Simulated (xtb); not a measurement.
Someone meant to run GFN2-xTB (xtb) on H₂O, charge -1, doublet, at the geometry of the source list (a state made from the parent by changing its charge; the spin is typed, not shown lowest).

Here is a job for xtb.
```
$ xtb mol.xyz --gfn 2 --chrg -1 --uhf 1 --json

# file mol.xyz
2

O     0.00700000    0.37900000   -0.00000000
H    -0.77590000   -0.17530000   -0.00000000
H     0.76890000   -0.20370000    0.00000000
```

What the program printed (banner, timings and long lists left out):

```
   ID    Z sym.   atoms
    1    8 O      1
    2    1 H      2

           -------------------------------------------------
          |                Calculation Setup                |
           -------------------------------------------------

           -------------------------------------------------
          |                 G F N 2 - x T B                 |
           -------------------------------------------------

          ...................................................
          :                      SETUP                      :
          :.................................................:
          :  # basis functions                   5          :
          :  # atomic orbitals                   5          :
          :  # shells                            3          :
          :  # electrons                         8          :
          :  max. iterations                   250          :
          :  Hamiltonian                  GFN2-xTB          :
          :  restarted?                      false          :
          :  GBSA solvation                  false          :
          :  PC potential                    false          :
          :  electronic temp.          300.0000000     K    :
          :  accuracy                    1.0000000          :
          :  -> integral cutoff          0.2500000E+02      :
          :  -> integral neglect         0.1000000E-07      :
          :  -> SCF convergence          0.1000000E-05 Eh   :
          :  -> wf. convergence          0.1000000E-03 e    :
          :  Broyden damping             0.4000000          :
          :  net charge                         -1          :
          :  unpaired electrons                  1          :
          ...................................................

 iter      E             dE          RMSdq      gap      omega  full diag
   1     -4.6970657 -0.469707E+01  0.547E+00   14.41       0.0  T
   2     -4.6978503 -0.784599E-03  0.328E+00   14.21       1.0  T
   3     -4.6981795 -0.329182E-03  0.432E-01   14.00       1.0  T
   4     -4.6982204 -0.409752E-04  0.104E-01   14.11       1.0  T
   5     -4.6982211 -0.668704E-06  0.781E-02   14.08       1.0  T
   6     -4.6982224 -0.126404E-05  0.656E-04   14.09     107.8  T
   7     -4.6982224 -0.118279E-09  0.675E-05   14.09    1048.2  T
   8     -4.6982224 -0.458300E-12  0.876E-06   14.09    8075.8  T

   *** convergence criteria satisfied after 8 iterations ***

[...]
         :: total energy              -4.681373189249 Eh    ::
[...]

    * Orbital Energies and Occupations

         #    Occupation            Energy/Eh            Energy/eV
      -------------------------------------------------------------
         1        2.0000           -0.2720954              -7.4041
         2        2.0000           -0.1342204              -3.6523
         3        2.0000           -0.0091753              -0.2497
         4        2.0000           -0.0091753              -0.2497 (HOMO)
         5                          0.5087468              13.8437 (LUMO)
      -------------------------------------------------------------
                  HL-Gap            0.5179221 Eh           14.0934 eV
             Fermi-level            0.2497858 Eh            6.7970 eV

     #   Z          covCN         q      C6AA      α(0)
     1   8 O        0.805    -1.035    39.725     8.449
     2   1 H        0.805     0.035     2.567     2.516

 Mol. C6AA /au·bohr⁶  :         62.097404
 Mol. C8AA /au·bohr⁸  :       1142.043039
 Mol. α(0) /au        :         10.965131

Wiberg/Mayer (AO) data.
largest (>0.10) Wiberg bond orders for each atom

 ---------------------------------------------------------------------------
     #   Z sym  total        # sym  WBO       # sym  WBO       # sym  WBO
 ---------------------------------------------------------------------------
     1   8 O    0.999 --     2 H    0.999
     2   1 H    0.999 --     1 O    0.999
 ---------------------------------------------------------------------------

Topologies differ in total number of bonds
Writing topology from bond orders to xtbtopo.mol

molecular dipole:
                 x           y           z       tot (Debye)
 q only:       -0.064      -0.752       0.000
   full:       -0.267      -0.896      -0.000       2.376
molecular quadrupole (traceless):
                xx          xy          yy          xz          yz          zz
 q only:        0.338       0.010      -0.564       0.000       0.000       0.226
  q+dip:        0.515      -0.096      -0.766      -0.000      -0.000       0.251
   full:        0.743       0.227      -0.766       0.000      -0.000       0.023

           -------------------------------------------------
          | TOTAL ENERGY               -4.681373189249 Eh   |
          | GRADIENT NORM               0.023366758572 Eh/α |
          | HOMO-LUMO GAP              14.093376734458 eV   |
           -------------------------------------------------

normal termination of xtb
```

Problem. What went wrong, and how is it mended?

Solution. The first line of the XYZ file counts one atom too few. The run ends without an error, but with the wrong result: -4.68137 Eh against -4.82554 Eh for the correct input (90.5 kcal/mol). Signs: gap 14.09 eV in place of 4.67 eV; gradient norm 0.023 Eh/bohr in place of 0.733 Eh/bohr. Mend: give the true count.
```diff
 # file mol.xyz
-2
+3
```
